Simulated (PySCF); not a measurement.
**One shape, several levels: C5H10O (tetrahydropyran)**

Aim: a comparison of 6 runs (B2PLYP/6-31G*, B3LYP/6-31G*, CAM-B3LYP/6-31G*, M06-L/6-31G*, TPSS/6-31G*, revPBE/6-31G*) of C5H10O (tetrahydropyran). The job is set up through a Python script.

The results are computed with PySCF 2.14.0.

3 further runs of the same task are left out: 3 set aside as unsound or not needed.

## (1) The structure to begin with

C5H10O has 16 atoms, charge 0, and is taken as a singlet. SMILES: `C1CCOCC1`. The C6–H16 distance was set to 2.400 Å, away from the relaxed value. At this shape a bond of the SMILES string is far longer than usual.

Bond lengths: C1–C2 1.526 Å, C2–C3 1.539 Å, C3–O4 1.412 Å, O4–C5 1.407 Å, C1–C6 1.530 Å, C5–C6 1.542 Å, C1–H7 1.090 Å, C1–H8 1.091 Å, C2–H9 1.092 Å, C2–H10 1.090 Å, C3–H11 1.092 Å, C3–H12 1.102 Å, C5–H13 1.101 Å, C5–H14 1.092 Å, C6–H15 1.090 Å. Some angles: C1–C2–C3 108.6°, C2–C1–C6 109.0°, C2–C3–O4 112.6°, C3–O4–C5 112.3°, O4–C5–C6 111.8°, C1–C6–C5 109.2°, C1–C2–H9 109.1°, C1–C2–H10 111.0°, C3–C2–H9 110.4°, C3–C2–H10 109.8°.

## (2) A single-point energy at B2PLYP/6-31G(d) (spherical functions) (run 1)

The input, start.xyz:

```xyz
16
C5H10O
C     -0.632199    -1.213949     1.151496
C      0.821261    -1.369079     0.714866
C      0.865481    -2.264019    -0.536044
O     -0.374169    -2.315459    -1.209394
C     -0.971389    -1.046159    -1.324164
C     -1.408809    -0.493009     0.047346
H     -0.699369    -0.658109     2.087096
H     -1.060229    -2.205529     1.309366
H      1.234051    -0.383129     0.491256
H      1.421461    -1.813189     1.508686
H      1.082381    -3.300649    -0.268444
H      1.647981    -1.911049    -1.227144
H     -0.267989    -0.351689    -1.809084
H     -1.828249    -1.183269    -1.986564
H     -2.478399    -0.641459     0.194976
H     -0.966960     1.864120     0.135390
```

The input, job.py:

```python
from pyscf import gto, dft, mp

molecule = gto.M(
    atom='start.xyz',
    max_memory=1860,
    verbose=3,
    basis='6-31g*',
    charge=0,
)

mf = dft.RKS(molecule, xc='0.53*HF + 0.47*B88, 0.73*LYP')
mf.conv_tol = 1e-10
mf.grids.level = 5
mf.kernel()
if not mf.converged:
    mf = mf.newton().run(mf.mo_coeff, mf.mo_occ)

pt = mp.MP2(mf, frozen=6).run()
etot = mf.e_tot + 0.27 * pt.e_corr
print('PT2 part  %.8f' % (0.27 * pt.e_corr))
print('E(%s) = %.9f' % ('B2PLYP', etot))
```

The run is started by

```console
$ OMP_NUM_THREADS=1 python job.py
```

Standard output:

```text
converged SCF energy = -270.978323421302
E(RMP2) = -272.029611990391  E_corr = -1.05128856908862
E(SCS-RMP2) = -272.020236728898  E_corr = -1.04191330759541
PT2 part  -0.28384791
E(B2PLYP) = -271.262171335
```

Run time: 51 s. Hardware: 1 thread of Intel Xeon at 2.70GHz, shared host; peak memory 0.56 GiB.

## (3) A single-point energy at B3LYP/6-31G(d) (spherical functions) (run 2)

The input, job.py:

```python
from pyscf import gto, dft

mol = gto.Mole()
mol.atom = '''
C     -0.632199    -1.213949     1.151496
C      0.821261    -1.369079     0.714866
C      0.865481    -2.264019    -0.536044
O     -0.374169    -2.315459    -1.209394
C     -0.971389    -1.046159    -1.324164
C     -1.408809    -0.493009     0.047346
H     -0.699369    -0.658109     2.087096
H     -1.060229    -2.205529     1.309366
H      1.234051    -0.383129     0.491256
H      1.421461    -1.813189     1.508686
H      1.082381    -3.300649    -0.268444
H      1.647981    -1.911049    -1.227144
H     -0.267989    -0.351689    -1.809084
H     -1.828249    -1.183269    -1.986564
H     -2.478399    -0.641459     0.194976
H     -0.966960     1.864120     0.135390
'''
mol.basis = '6-31g*'
mol.max_memory = 1860
mol.charge = 0
mol.verbose = 3
mol.build()

mf = dft.RKS(mol)
mf.xc = 'b3lyp'
mf.conv_tol = 1e-10
mf.grids.level = 5
mf.kernel()
if not mf.converged:
    mf = mf.newton().run(mf.mo_coeff, mf.mo_occ)

etot = mf.e_tot
print(f'total energy: {etot:.8f} hartree')
```

The run is started by

```console
$ OMP_NUM_THREADS=1 python job.py
```

Standard output:

```text
converged SCF energy = -271.589793003524
total energy: -271.58979300 hartree
```

It took 1.7 min on 1 thread of Intel Xeon at 2.70GHz, shared host; peak memory 0.56 GiB.

Runs 3 to 5 aren't shown in full; the table further down has their settings and results.

## (4) The energy at revPBE/6-31G(d) (spherical functions) (run 6)

The input, mol.xyz:

```xyz
16

C     -0.632199    -1.213949     1.151496
C      0.821261    -1.369079     0.714866
C      0.865481    -2.264019    -0.536044
O     -0.374169    -2.315459    -1.209394
C     -0.971389    -1.046159    -1.324164
C     -1.408809    -0.493009     0.047346
H     -0.699369    -0.658109     2.087096
H     -1.060229    -2.205529     1.309366
H      1.234051    -0.383129     0.491256
H      1.421461    -1.813189     1.508686
H      1.082381    -3.300649    -0.268444
H      1.647981    -1.911049    -1.227144
H     -0.267989    -0.351689    -1.809084
H     -1.828249    -1.183269    -1.986564
H     -2.478399    -0.641459     0.194976
H     -0.966960     1.864120     0.135390
```

The input, input.py:

```python
from pyscf import gto, dft

molecule = gto.Mole()
molecule.atom = 'mol.xyz'
molecule.max_memory = 1860
molecule.charge = 0
molecule.verbose = 3
molecule.basis = '6-31g*'
molecule.build()

myscf = dft.RKS(molecule, xc='revpbe')
myscf.grids.level = 5
myscf.conv_tol = 1e-10
myscf.kernel()
if not myscf.converged:
    myscf = myscf.newton().run(myscf.mo_coeff, myscf.mo_occ)

e_tot = myscf.e_tot
print('E(%s) = %.9f' % ('REVPBE', e_tot))
```

The run is started by

```console
$ OMP_NUM_THREADS=1 python input.py
```

Standard output:

```text
converged SCF energy = -271.509191337175
E(REVPBE) = -271.509191337
```

It took 90 s on 1 thread of Intel Xeon at 2.70GHz, shared host; peak memory 0.56 GiB.

## (5) Overview of the runs

```
run                                   level  frozen core orbitals  energy (Eh)  dipole moment (D)  HOMO energy (eV)  LUMO energy (eV)  wall time
  1     B2PLYP/6-31G* (spherical functions)                     6  -271.262171               1.66             -7.21             -1.18       51 s
  2      B3LYP/6-31G* (spherical functions)                     –  -271.589793               1.58             -6.31             -2.64    1.7 min
  3  CAM-B3LYP/6-31G* (spherical functions)                     –  -271.432455               1.52             -7.68             -1.35    1.8 min
  4      M06-L/6-31G* (spherical functions)                     –  -271.544993               1.74             -5.74             -3.24    2.2 min
  5       TPSS/6-31G* (spherical functions)                     –  -271.639641               1.74             -5.62             -3.19      2 min
  6     revPBE/6-31G* (spherical functions)                     –  -271.509191               1.64             -5.44             -3.17       90 s
```

## (6) What came out

| quantity | value |
| --- | --- |
| run 6: total energy | -271.50919 Eh |
| run 6: dipole moment | 1.64 D |
| run 6: HOMO energy | -5.44 eV |
| run 6: LUMO energy | -3.17 eV |
| run 6: HOMO–LUMO gap | 2.27 eV |

The dipole moment (its size) runs from 1.52 D (CAM-B3LYP/6-31G*) to 1.74 D (M06-L/6-31G*). The HOMO–LUMO gap runs from 2.27 eV (revPBE/6-31G*) to 6.33 eV (CAM-B3LYP/6-31G*). Totals of different functionals can't be ranked against each other. In runs 1, 2, 3, 4, 5, 6 a closed-shell determinant meets a far-stretched bond, which it describes badly. All runs together took 10 min, the longest 2.2 min.
